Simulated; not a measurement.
C5H9Cl, SMILES C=CC(C)CCl, a single point in a Gaussian basis

Computed with an electronic-structure code through its Python package.

Run as a notebook:

```python
from pathlib import Path

import dft as az
import numpy as np
```

```python
params = {
    "basis": "def2-SVP",
    "functional": "b3lyp",
    "vdw": "d4",
}

GEOMETRY = """
C     2.19640    0.08840    0.54740
C     1.11080   -0.26760   -0.15180
C    -0.29280    0.19630    0.17120
C    -0.82500    1.02650   -1.00040
C    -1.24390   -0.97840    0.44760
Cl   -0.82290   -1.84190    1.95090
H     2.13150    0.74340    1.41090
H     3.18020   -0.27930    0.27210
H     1.23430   -0.93280   -1.00490
H    -0.27450    0.84810    1.05490
H    -0.89510    0.43030   -1.91750
H    -0.17290    1.88340   -1.20400
H    -1.82390    1.41650   -0.77620
H    -2.27240   -0.62320    0.56760
H    -1.23000   -1.70960   -0.36770
"""
```

```python
molecule = az.Crystal.molecule()
for line in GEOMETRY.strip().splitlines():
    symbol, *xyz = line.split()
    molecule = molecule.atom(symbol, [float(v) for v in xyz])
```

```python
model = (
    molecule.calculation()
    .basis(gaussian=params["basis"])
    .functional(params["functional"], dispersion=params["vdw"])
    .forces()
    .orbitals()
)
print(model.to_yaml())
done = model.run(runs_dir="c5h9cl_runs")
report = done.report

report["published_state_doubts"]
```

    crystal:
      periodic: [false, false, false]
      atoms:
        - { symbol: C, position_ang: [2.1964, 0.0884, 0.5474] }
        - { symbol: C, position_ang: [1.1108, -0.2676, -0.1518] }
        - { symbol: C, position_ang: [-0.2928, 0.1963, 0.1712] }
        - { symbol: C, position_ang: [-0.825, 1.0265, -1.0004] }
        - { symbol: C, position_ang: [-1.2439, -0.9784, 0.4476] }
        - { symbol: Cl, position_ang: [-0.8229, -1.8419, 1.9509] }
        - { symbol: H, position_ang: [2.1315, 0.7434, 1.4109] }
        - { symbol: H, position_ang: [3.1802, -0.2793, 0.2721] }
        - { symbol: H, position_ang: [1.2343, -0.9328, -1.0049] }
        - { symbol: H, position_ang: [-0.2745, 0.8481, 1.0549] }
        - { symbol: H, position_ang: [-0.8951, 0.4303, -1.9175] }
        - { symbol: H, position_ang: [-0.1729, 1.8834, -1.204] }
        - { symbol: H, position_ang: [-1.8239, 1.4165, -0.7762] }
        - { symbol: H, position_ang: [-2.2724, -0.6232, 0.5676] }
        - { symbol: H, position_ang: [-1.23, -1.7096, -0.3677] }
    basis:
      gaussian:
        orbitals: def2-SVP
    hamiltonian:
      xc: b3lyp
      dispersion: d4
    output:
      orbitals: {}
      forces: true
    []

```python
report["n_occupied"], report["n_virtual"]
```

    ([28, 28], [105, 105])

```python
sorted(key for key in report if key.endswith("_ev"))
```

    ['free_energy_ev', 'reference_energy_ev']

```python
for key in ("converged", "free_energy_ev", "reference_energy_ev", "n_frozen", "n_occupied", "n_virtual"):
    print(f"{key:22s} {report[key]}")
```

    converged              True
    free_energy_ev         -17847.29669890256
    reference_energy_ev    -17846.75739152673
    n_frozen               0
    n_occupied             [28, 28]
    n_virtual              [105, 105]

```python
symbols = [site.symbol for site in molecule.cartesian_sites]
forces = np.array(report["forces_ev_ang"])
print("largest force", round(float(np.linalg.norm(forces, axis=1).max()), 4), "eV/A, rms", round(float(np.sqrt((forces ** 2).mean())), 4))

charges = report["charge_distribution"]
dipole = np.array(charges["dipole_moment_e_ang"]) * 4.803205
print("dipole (D): {:.3f} {:.3f} {:.3f}, length {:.3f}".format(*dipole, np.linalg.norm(dipole)))
print("atom  Mulliken   Lowdin")
for symbol, m, l in zip(symbols, charges["mulliken_charges_e"], charges["lowdin_charges_e"]):
    print(f"{symbol:4s} {m:9.3f} {l:8.3f}")
```

    largest force 0.9672 eV/A, rms 0.2434
    dipole (D): -0.454 1.022 -1.510, length 1.879
    atom  Mulliken   Lowdin
    C       -0.016    0.009
    C       -0.032   -0.022
    C       -0.025   -0.095
    C        0.033    0.055
    C        0.058   -0.081
    Cl      -0.167    0.153
    H        0.014    0.000
    H        0.018   -0.000
    H       -0.007    0.010
    H        0.001    0.004
    H        0.007   -0.002
    H        0.022    0.004
    H        0.008   -0.003
    H        0.044   -0.016
    H        0.043   -0.015

```python
lines = Path(report["orbitals_path"]).read_text().splitlines()
field_of = lambda key: [line.split("=")[1].strip() for line in lines if line.startswith(key)]
orbitals = [(27.211386 * float(e), s, float(n)) for e, s, n in zip(field_of("Ene="), field_of("Spin="), field_of("Occup="))]
homo = max(e for e, _, n in orbitals if n > 0.5)
lumo = min(e for e, _, n in orbitals if n < 0.5)
for e, spin, n in sorted(orbitals):
    if homo - 10 < e < lumo + 5:
        print(f"{spin:6s} {e:10.3f} eV  occupation {n:.0f}")
```

    Alpha     -16.499 eV  occupation 2
    Alpha     -15.183 eV  occupation 2
    Alpha     -12.948 eV  occupation 2
    Alpha     -12.719 eV  occupation 2
    Alpha     -11.900 eV  occupation 2
    Alpha     -11.646 eV  occupation 2
    Alpha     -11.404 eV  occupation 2
    Alpha     -10.589 eV  occupation 2
    Alpha     -10.085 eV  occupation 2
    Alpha      -9.622 eV  occupation 2
    Alpha      -9.293 eV  occupation 2
    Alpha      -7.795 eV  occupation 2
    Alpha      -7.744 eV  occupation 2
    Alpha      -7.173 eV  occupation 2
    Alpha       0.190 eV  occupation 0
    Alpha       1.067 eV  occupation 0
    Alpha       1.910 eV  occupation 0
    Alpha       2.107 eV  occupation 0
    Alpha       2.481 eV  occupation 0
    Alpha       2.893 eV  occupation 0
    Alpha       3.305 eV  occupation 0
    Alpha       3.793 eV  occupation 0
    Alpha       3.900 eV  occupation 0
    Alpha       4.215 eV  occupation 0
    Alpha       4.381 eV  occupation 0

Caveats:
- Total energies depend on the basis set; only differences at equal settings carry meaning.
- The geometry is a force-field or estimated start, not a minimum of this method, and the basis set is short of its limit.
- The Löwdin charges here are taken after orthogonalising the functions within each atom; they differ from plain Löwdin charges, and their signs can be unphysical.
- Alpha marks a spatial orbital of a restricted run, filled by both spins.
- Total less reference energy is the dispersion correction.
- b3lyp holds the VWN-RPA fit, as in Gaussian; the form of ORCA and Turbomole is b3lyp5.
- Levels such as HOMO and LUMO are orbital energies: with these approximate functionals they aren't the ionisation energy and electron affinity, and their gap isn't the fundamental gap.
- It ran for 8.5 s on 1 thread of Arm Neoverse V1 (shared host), peak memory 0.38 GiB.
